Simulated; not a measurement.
The structure below was handed to an optimiser as a first guess. [CH3]+ (intended: bonds C1–H2, C1–H3, C1–H4), all coordinates scaled by 1.25.

```xyz
4

C      0.0016    -0.0003    -0.0004
H      1.3505    -0.2795     0.0115
H     -0.9179    -1.0270    -0.0144
H     -0.4342     1.3068     0.0032
```
Charge +1, spin multiplicity 1.

**Question.** Where does a relaxation with frozen-core CCSD(T)/def2-TZVP, restricted as run take it?

**Answer.** After 6 energy evaluations the energy has fallen by 58.2 kcal/mol and the intended bonds are there. Against the start: Newly counted as bonds: C1–H2 (1.38 → 1.09 Å), C1–H3 (1.38 → 1.09 Å), C1–H4 (1.38 → 1.09 Å). The end point (D3h): minimum.

Final geometry:
```xyz
4

C      0.0000     0.0000     0.0000
H      1.0698    -0.2216     0.0090
H     -0.7268    -0.8158    -0.0115
H     -0.3431     1.0374     0.0024
```

Bonds are judged by distance (1.2 times the sum of covalent radii, 1.32 for bridging hydrogen, 1.5 where pieces are held stiffly; atoms across a flat four-ring of two O, N, S or halogen bridges, and doubly bridged s-block atoms, are not joined).
